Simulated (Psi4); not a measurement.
**One shape, several levels: N2H (dinitrogen monohydride)**

Aim: a comparison of 3 runs (UHF/def2-SVP, UPBE0/def2-SVP, UCCSD(T)/def2-SVP) of N2H (dinitrogen monohydride). The job is set up through a Python script.

Program for the calculation: Psi4 1.11.

## Step 1: The system as given

N2H has 3 atoms, charge 0, and is taken as a doublet. SMILES: `[N]=N`. Geometry: relaxed at GFN2-xTB.

Bond lengths: N1–N2 1.164 Å, N2–H3 1.037 Å. Angles: N1–N2–H3 124.8°.

## Step 2: The energy at UHF/def2-SVP (run 1)

Contents of hn2.xyz:

```xyz
3
HN2
N      0.715210    -0.640440     0.325220
N     -0.243160    -0.185380    -0.152740
H     -0.472040     0.825820    -0.172480
```

Contents of calc.py:

```python
import psi4

psi4.set_memory('1600 MB')
psi4.set_num_threads(1)
psi4.core.set_output_file('output.dat', False)

with open('hn2.xyz') as f:
    atoms = ''.join(f.readlines()[2:])
geom = psi4.geometry('0 2\n' + atoms + 'symmetry c1')

psi4.set_options({
    'basis': 'def2-SVP',
    'reference': 'uhf',
    'puream': True,
    'e_convergence': 1e-09,
    'd_convergence': 1e-08,
    'scf_type': 'pk',
    'maxiter': 200,
})

E, wfn = psi4.energy('scf', return_wfn=True)
psi4.oeprop(wfn, 'MULLIKEN_CHARGES', 'MAYER_INDICES', 'LOWDIN_CHARGES', title='SCF')
print('E =', round(E, 9))
```

Launch:

```bash
$ python calc.py
```

output.dat:

```text
[...]
  Running in c1 symmetry.
[...]
  Nuclear repulsion =   27.754370072613362
[...]
  Multiplicity = 2
[...]
  Nalpha       = 8
  Nbeta        = 7
[...]
    Number of basis functions: 33
[...]
   @UHF iter   1:  -109.30230258285701   -6.90184e-01   6.00650e-03 DIIS/ADIIS
[...]
   @UHF iter  20:  -109.33556260494869   -2.18847e-12   3.07933e-09 DIIS
[...]
   @S^2 Observed:                8.407634347E-01
[...]
  @UHF Final Energy:  -109.33556260494869
   => Energetics <=
    Nuclear Repulsion Energy =             27.7543700726133622
    One-Electron Energy =                -203.0728597884846636
    Two-Electron Energy =                  65.9829271109226028
    Total Energy =                       -109.3355626049486915
  UHF NO Occupations:
  HONO-2 :    6  A 1.9949952
  HONO-1 :    7  A 1.9616922
[...]
 Multipole Moments:
 ------------------------------------------------------------------------------------
     Multipole            Electronic (a.u.)      Nuclear  (a.u.)        Total (a.u.)
 ------------------------------------------------------------------------------------
 L = 1.  Multiply by 2.5417464519 to convert [e a0] to [Debye]
 Dipole X            :          0.4019321           -0.6745231           -0.2725910
 Dipole Y            :         -0.3275889            1.1258897            0.7983008
 Dipole Z            :          0.0000000           -0.0000000            0.0000000
 Magnitude           :                                                    0.8435580
[...]
```

Standard output:

```text
E = -109.335562605
```

Wall time 1.4 s (1 thread of Intel Xeon 6975P-C (Granite Rapids), shared host); peak memory 0.18 GiB.

## Step 3: Energy and gradient at UPBE0/def2-SVP (run 2)

Contents of hn2.py:

```python
import psi4

psi4.set_memory('1600 MB')
psi4.set_num_threads(1)
psi4.set_output_file('hn2.out', False)

m = psi4.geometry("""
0 2
N      0.715210    -0.640440     0.325220
N     -0.243160    -0.185380    -0.152740
H     -0.472040     0.825820    -0.172480
symmetry c1
no_reorient
no_com
""")

psi4.set_options({
    'basis': 'def2-SVP',
    'reference': 'uks',
    'puream': True,
    'e_convergence': 1e-09,
    'd_convergence': 1e-08,
    'scf_type': 'pk',
    'dft_radial_points': 99,
    'dft_spherical_points': 590,
    'maxiter': 200,
})

e_tot = psi4.gradient("pbe0", molecule=m)
print('gradient / Eh bohr^-1')
print(e_tot.np.round(6))
for k, v in sorted(psi4.core.scalar_variables().items()):
    print(f'{k:45s} {v:18.10f}')
```

Launch:

```bash
$ python hn2.py
```

hn2.out:

```text
[...]
  Running in c1 symmetry.
[...]
  Nuclear repulsion =   27.754370072613362
[...]
  Multiplicity = 2
[...]
  Nalpha       = 8
  Nbeta        = 7
[...]
    Number of basis functions: 33
[...]
   @UKS iter   1:  -109.76909587498136   -3.43911e-01   9.23565e-03 DIIS/ADIIS
[...]
   @UKS iter  13:  -109.81959369061771   -3.69482e-13   3.57940e-09 DIIS
[...]
   @S^2 Observed:                7.545325515E-01
[...]
  @UKS Final Energy:  -109.81959369061771
   => Energetics <=
    Nuclear Repulsion Energy =             27.7543700726133622
    One-Electron Energy =                -203.3275414139718578
    Two-Electron Energy =                  76.3462291232576575
    DFT Exchange-Correlation Energy =     -10.5926514725168754
    Empirical Dispersion Energy =           0.0000000000000000
    VV10 Nonlocal Energy =                  0.0000000000000000
    Total Energy =                       -109.8195936906177081
[...]
  -Total Gradient:
     Atom            X                  Y                   Z
    ------   -----------------  -----------------  -----------------
       1       -0.009252388081    -0.003911077264    -0.005483037638
       2        0.013601450599     0.019466696310     0.009495204066
       3       -0.004349136189    -0.015555641998    -0.004012209230
[...]
```

Standard output:

```text
gradient / Eh bohr^-1
[[-0.009252 -0.003911 -0.005483]
 [ 0.013601  0.019467  0.009495]
 [-0.004349 -0.015556 -0.004012]]
CURRENT ENERGY                                   -109.8195936906
CURRENT REFERENCE ENERGY                         -109.8195936906
DD SOLVATION ENERGY                                 0.0000000000
DFT FUNCTIONAL TOTAL ENERGY                      -109.8195936906
DFT TOTAL ENERGY                                 -109.8195936906
DFT VV10 ENERGY                                     0.0000000000
DFT XC ENERGY                                     -10.5926514725
GRID ELECTRONS ALPHA                                8.0000000372
GRID ELECTRONS BETA                                 7.0000000357
GRID ELECTRONS TOTAL                               15.0000000729
NUCLEAR REPULSION ENERGY                           27.7543700726
ONE-ELECTRON ENERGY                              -203.3275414140
PCM POLARIZATION ENERGY                             0.0000000000
PE ENERGY                                           0.0000000000
SCF ITERATION ENERGY                             -109.8195936906
SCF ITERATIONS                                     13.0000000000
SCF TOTAL ENERGY                                 -109.8195936906
TWO-ELECTRON ENERGY                                76.3462291233
XC GRID RADIAL POINTS                              99.0000000000
XC GRID SPHERICAL POINTS                          590.0000000000
XC GRID TOTAL POINTS                           168027.0000000000
```

It took 5.1 s on 1 thread of Intel Xeon 6975P-C (Granite Rapids), shared host; peak memory 0.37 GiB.

## Step 4: A single-point energy at UCCSD(T)/def2-SVP (run 3)

Contents of job.py:

```python
import psi4

psi4.set_memory(1600000000)
psi4.set_num_threads(1)
psi4.set_output_file('hn2.out', False)

geom = psi4.geometry("""
0 2
N      0.715210    -0.640440     0.325220
N     -0.243160    -0.185380    -0.152740
H     -0.472040     0.825820    -0.172480
symmetry c1
no_reorient
no_com
""")

psi4.set_options({
    'reference': 'uhf',
    'puream': True,
    'e_convergence': 1e-09,
    'd_convergence': 1e-08,
    'scf_type': 'pk',
    'num_frozen_docc': 2,
    'maxiter': 200,
})

e_tot, wfn = psi4.energy("ccsd(t)/def2-SVP", molecule=geom, return_wfn=True)
print(f'total energy {e_tot:.8f} hartree = {e_tot * 27.211386:.5f} eV')
for k, v in sorted(psi4.core.scalar_variables().items()):
    print(f'{k:45s} {v:18.10f}')
```

Launch:

```bash
$ python job.py
```

hn2.out:

```text
[...]
  Running in c1 symmetry.
[...]
  Nuclear repulsion =   27.754370072613362
[...]
  Multiplicity = 2
[...]
  Nalpha       = 8
  Nbeta        = 7
[...]
    Number of basis functions: 33
[...]
   @UHF iter   1:  -109.30230258285704   -6.90184e-01   6.00650e-03 ADIIS/DIIS
[...]
   @UHF iter  20:  -109.33556260494872   -2.10321e-12   3.07933e-09 DIIS
[...]
   @S^2 Observed:                8.407634347E-01
[...]
  @UHF Final Energy:  -109.33556260494872
   => Energetics <=
    Nuclear Repulsion Energy =             27.7543700726133622
    One-Electron Energy =                -203.0728597884848057
    Two-Electron Energy =                  65.9829271109227165
    Total Energy =                       -109.3355626049487199
  UHF NO Occupations:
  HONO-2 :    6  A 1.9949952
  HONO-1 :    7  A 1.9616922
[...]
 Multipole Moments:
 ------------------------------------------------------------------------------------
     Multipole            Electronic (a.u.)      Nuclear  (a.u.)        Total (a.u.)
 ------------------------------------------------------------------------------------
 L = 1.  Multiply by 2.5417464519 to convert [e a0] to [Debye]
 Dipole X            :         -5.6263599            5.3522902           -0.2740697
 Dipole Y            :         10.1584059           -9.3634418            0.7949641
 Dipole Z            :         -2.0227805            1.9556398           -0.0671407
 Magnitude           :                                                    0.8435580
[...]
      * MP2 total energy                      = -109.625820474242175
[...]
      * CCSD total energy                     = -109.649607564070038
[...]
      * CCSD(T) total energy                     = -109.660608979975549
```

It took 2.5 s on 1 thread of Intel Xeon 6975P-C (Granite Rapids), shared host; peak memory 0.2 GiB.

## Step 5: All runs side by side

| run | level | task | properties | energy (Eh) | dipole moment (D) | HOMO energy (eV) | LUMO energy (eV) | wall time |
| --- | --- | --- | --- | --- | --- | --- | --- | --- |
| 1 | UHF/def2-SVP | energy | (mulliken, mayer, lowdin) | -109.335563 | 2.14 | -10.31 | 3.86 | 1.4 s |
| 2 | UPBE0/def2-SVP | gradient | – | -109.819594 | 2.08 | -5.84 | -1.09 | 5.1 s |
| 3 | UCCSD(T)/def2-SVP | energy | – | -109.660609 | – | -10.31 | 3.86 | 2.5 s |

## Step 6: Outcome

| quantity | value |
| --- | --- |
| run 3: total energy | -109.66061 Eh |
| run 3: HOMO energy (Hartree–Fock orbitals) (highest over α and β) | -10.31 eV |
| run 3: LUMO energy (Hartree–Fock orbitals) (lowest over α and β) | 3.86 eV |
| run 3: correlation energy (2 core orbitals frozen) | -325.0 mEh |
| run 3: (T) correction | -11.00 mEh |
| run 3: ⟨S²⟩ of the reference determinant | 0.841 |
| run 3: T1 diagnostic | 0.056 |

All runs together took 9 s, the longest 5.1 s.
